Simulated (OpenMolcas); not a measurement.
# HS− (hydrosulfide): a chain of runs

We compute a series of 9 runs (HF/3-21G, CASSCF(8,5)/3-21G, CASPT2(8,5)/3-21G, CASPT2[IPEA 0](8,5)/3-21G, SC-NEVPT2(8,5)/3-21G, PC-NEVPT2(8,5)/3-21G, MC-PDFT[tPBE](8,5)/3-21G, MRCI(8,5)/3-21G, and more) of HS− (hydrosulfide). 

The results are computed with OpenMolcas 26.06.

1 further run of the same task is left out (set aside as unsound or not needed).

### 1 Starting point

HS−: 2 atoms, total charge -1, spin state singlet. As SMILES, `[SH-]`. The S1–H2 distance was set to 1.682 Å, away from the relaxed value.

Bond lengths: S1–H2 1.682 Å.

### 2 A single-point energy at HF/3-21G (run 1)

step1.input

```
&GATEWAY
 BasLib
 $CurrDir
 Coord
 2
 bohr
 S      1.62910455    -0.53264198     0.83765512
 H     -1.08602560     0.35507954    -0.55841407
 Basis
 3-21G
 Group
 NoSym

&SEWARD

&SCF
 Charge
 -1
 PrOrbitals
 1 1
```

The basis set 3-21G is read from a file made from the Basis Set Exchange's data (not shown).

Command:

```sh
$ export MOLCAS_MEM=1860
$ pymolcas step1.input > step1.log
```

Output:

```text
--- Start Module: gateway ---
[...]
--- Stop Module: gateway /rc=_RC_ALL_IS_WELL_ ---
--- Start Module: seward ---
[...]
      Basis functions           15
--- Stop Module: seward /rc=_RC_ALL_IS_WELL_ ---
--- Start Module: scf ---
[...]
       Convergence after  11 Iterations
[...]
::    Total SCF energy                               -396.1248488165
[...]
      Total spin, S                                     0.0000000000
[...]
      Total electronic charge=   18.000000
      Total            charge=   -1.000000
[...]
      Dipole Moment (debye):
      Origin of the operator (angstrom)=    0.8182   -0.2675    0.4207
                   X=  1.4878E-01               Y= -4.8645E-02               Z=  7.6502E-02           Total=  1.7423E-01
      Center of Charge (angstrom)
[...]
--- Stop Module: scf /rc=_RC_ALL_IS_WELL_ ---
[...]
```

It took 1.6 s on 1 thread of Arm Neoverse V1, shared host; peak memory 0.37 GiB.

### 3 The energy at CASSCF(8,5)/3-21G (run 2)

step2.inp

```
&GATEWAY
BasLib = $CurrDir
Coord
2
bohr
S      1.62910455    -0.53264198     0.83765512
H     -1.08602560     0.35507954    -0.55841407
Basis = 3-21G
Group = NoSym
&SEWARD
&RASSCF
FileOrb = $CurrDir/step1.ScfOrb
Spin = 1
Nactel = 8 0 0
Inactive = 5
Ras2 = 5
OrbListing = Nothing
OrbAppear = Compact
```

The basis set 3-21G is read from a file made from the Basis Set Exchange's data (not shown).

Command:

```sh
$ export MOLCAS_MEM=1860
$ pymolcas step2.inp > step2.log
```

Output:

```text
--- Start Module: gateway ---
[...]
--- Stop Module: gateway /rc=_RC_ALL_IS_WELL_ ---
--- Start Module: seward ---
[...]
      Basis functions           15
--- Stop Module: seward /rc=_RC_ALL_IS_WELL_ ---
--- Start Module: rasscf ---
[...]
      Number of active orbitals                  5
[...]
      Spin quantum number                      0.0
[...]
      Active orbitals                            5
[...]
      Number of CSFs                            15
[...]
      Number of root(s) required                 1
[...]
      Convergence after  9 iterations
[...]
      printout of CI-coefficients larger than  0.05 for root  1
      energy=    -396.154617
      conf/sym  11111     Coeff  Weight
             1  22220  -0.98093 0.96222
            13  20222   0.19123 0.03657
      Natural orbitals and occupation numbers for root  1
      sym 1:   1.998825   1.926860   1.999381   1.999381   0.075553
      ************************************************************************************************************************
      *                                                    Final results                                                     *
[...]
::    RASSCF root number  1 Total energy:   -396.15461652
[...]
      Total electronic charge=   18.000000
      Total            charge=   -1.000000
[...]
      Dipole Moment (debye):
      Origin of the operator (angstrom)=    0.8182   -0.2675    0.4207
                   X=  5.1590E-02               Y= -1.6868E-02               Z=  2.6527E-02           Total=  6.0413E-02
      Center of Charge (angstrom)
[...]
--- Stop Module: rasscf /rc=_RC_ALL_IS_WELL_ ---
[...]
```

Wall time 1.7 s (1 thread of Arm Neoverse V1, shared host); peak memory 0.37 GiB.

### 4 A single-point energy at CASPT2(8,5)/3-21G (run 3)

step3.input

```
&GATEWAY
  BasLib=$CurrDir
  Coord
  2
  bohr
  S      1.62910455    -0.53264198     0.83765512
  H     -1.08602560     0.35507954    -0.55841407
  Basis=3-21G
  Group=NoSym

&SEWARD

&RASSCF
  FileOrb=$CurrDir/step2.RasOrb
  Spin=1
  Nactel=8 0 0
  Inactive=5
  Ras2=5
  OrbListing=Nothing
  OrbAppear=Compact

&CASPT2
  IPEA=0.25
  Imaginary=0.1
  Frozen=5
```

The basis set 3-21G is read from a file made from the Basis Set Exchange's data (not shown).

Command:

```sh
$ export MOLCAS_MEM=1860
$ pymolcas step3.input > step3.log
```

Output:

```text
--- Start Module: gateway ---
[...]
--- Stop Module: gateway /rc=_RC_ALL_IS_WELL_ ---
[...]
      Basis functions           15
[...]
--- Start Module: rasscf ---
[...]
      Number of active orbitals                  5
[...]
      Spin quantum number                      0.0
[...]
      Active orbitals                            5
[...]
      Number of CSFs                            15
[...]
      Number of root(s) required                 1
[...]
      Convergence after  4 iterations
[...]
      printout of CI-coefficients larger than  0.05 for root  1
      energy=    -396.154617
      conf/sym  11111     Coeff  Weight
             1  22220  -0.98093 0.96222
            13  20222   0.19123 0.03657
      Natural orbitals and occupation numbers for root  1
      sym 1:   1.998825   1.926860   1.999381   1.999381   0.075553
      ************************************************************************************************************************
      *                                                    Final results                                                     *
[...]
::    RASSCF root number  1 Total energy:   -396.15461652
[...]
      Total electronic charge=   18.000000
      Total            charge=   -1.000000
[...]
      Dipole Moment (debye):
      Origin of the operator (angstrom)=    0.8182   -0.2675    0.4207
                   X=  5.1589E-02               Y= -1.6867E-02               Z=  2.6526E-02           Total=  6.0412E-02
      Center of Charge (angstrom)
[...]
--- Stop Module: rasscf /rc=_RC_ALL_IS_WELL_ ---
--- Start Module: caspt2 ---
[...]
      E2 (Variational):          -0.0357562663
      Total energy:            -396.1903727903
[...]
      Reference weight:           0.98474
[...]
::    CASPT2 Root  1     Total energy:   -396.19037279
[...]
--- Stop Module: caspt2 /rc=_RC_ALL_IS_WELL_ ---
[...]
```

Wall time 1.7 s (1 thread of Arm Neoverse V1, shared host); peak memory 0.37 GiB.

Runs 4 to 8 aren't shown in full; the table further down has their settings and results.

### 5 The energy at MRACPF(8,5)/3-21G (run 9)

step9.input

```
* HS MR-ACPF

&GATEWAY
 BASLIB
 $CurrDir
 COORD
 2
 bohr
 S      1.62910455    -0.53264198     0.83765512
 H     -1.08602560     0.35507954    -0.55841407
 BASIS
 3-21G
 GROUP
 NoSym

&SEWARD

&RASSCF
 FILEORB
 $CurrDir/step2.RasOrb
 SPIN
 1
 NACTEL
 8 0 0
 INACTIVE
 5
 RAS2
 5
 ORBLISTING
 Nothing
 ORBAPPEAR
 Compact

&MOTRA
 LUMORB
 FROZEN
 5

&GUGA
 ELECTRONS
 8
 SPIN
 1
 INACTIVE
 0
 ACTIVE
 5
 CIALL
 1

&MRCI
 ACPF
```

The basis set 3-21G is read from a file made from the Basis Set Exchange's data (not shown).

Command:

```sh
$ export MOLCAS_MEM=1860
$ pymolcas step9.input > step9.log
```

Output:

```text
--- Start Module: gateway ---
[...]
--- Stop Module: gateway /rc=_RC_ALL_IS_WELL_ ---
[...]
      Basis functions           15
[...]
      Number of active orbitals                  5
[...]
      Spin quantum number                      0.0
[...]
      Active orbitals                            5
[...]
      Number of CSFs                            15
[...]
      Number of root(s) required                 1
[...]
      Convergence after  4 iterations
[...]
      printout of CI-coefficients larger than  0.05 for root  1
      energy=    -396.154617
      conf/sym  11111     Coeff  Weight
             1  22220  -0.98093 0.96222
            13  20222   0.19123 0.03657
      Natural orbitals and occupation numbers for root  1
      sym 1:   1.998825   1.926860   1.999381   1.999381   0.075553
      ************************************************************************************************************************
      *                                                    Final results                                                     *
[...]
::    RASSCF root number  1 Total energy:   -396.15461652
[...]
      Dipole Moment (debye):
      Origin of the operator (angstrom)=    0.8182   -0.2675    0.4207
                   X=  5.1589E-02               Y= -1.6867E-02               Z=  2.6526E-02           Total=  6.0412E-02
      Center of Charge (angstrom)
[...]
--- Start Module: guga ---
[...]
--- Stop Module: guga /rc=_RC_ALL_IS_WELL_ ---
--- Start Module: mrci ---
[...]
       USE THE DEFAULT ACPF G-VALUE GFAC=  0.25000000000000000
[...]
    MR ACPF CALCULATION.
[...]
            REFERENCE CI ENERGY:  -396.15461652
[...]
        ACPF CORRELATION ENERGY:    -0.04239257
                    ACPF ENERGY:  -396.19700909
[...]
      Total electronic charge=   18.000000
      Total            charge=   -1.000000
[...]
  ACPF State   1     Total energy:   -396.19700909
[...]
```

It took 1.8 s on 1 thread of Arm Neoverse V1, shared host; peak memory 0.37 GiB.

### 6 The series

```
run                      level   active rule  inactive  energy (Eh)  wall time
  1                   HF/3-21G             –         –  -396.124849      1.6 s
  2          CASSCF(8,5)/3-21G  full valence         5  -396.154617      1.7 s
  3          CASPT2(8,5)/3-21G  full valence         5  -396.190373      1.7 s
  4  CASPT2[IPEA 0](8,5)/3-21G  full valence         5  -396.190798      1.7 s
  5       SC-NEVPT2(8,5)/3-21G  full valence         5  -396.186172      1.7 s
  6       PC-NEVPT2(8,5)/3-21G  full valence         5  -396.186521      1.7 s
  7   MC-PDFT[tPBE](8,5)/3-21G  full valence         5  -396.618936      1.9 s
  8            MRCI(8,5)/3-21G  full valence         5  -396.196328      1.8 s
  9          MRACPF(8,5)/3-21G  full valence         5  -396.197009      1.8 s
```

### 7 What came out

```
                              quantity          value
run 9, MRACPF(8,5)/3-21G: total energy  -396.19701 Eh
```

What this shows: Below the HF energy at the same shape and in the same basis (3-21G): CASSCF(8,5) -29.8 mEh; CASPT2(8,5) -65.5 mEh; CASPT2[IPEA 0](8,5) -65.9 mEh; SC-NEVPT2(8,5) -61.3 mEh; PC-NEVPT2(8,5) -61.7 mEh; MRCI(8,5) -71.5 mEh. Active-space methods hold only the correlation inside their space unless a perturbation or CI step follows. All runs together took 15 s, the longest 1.9 s.
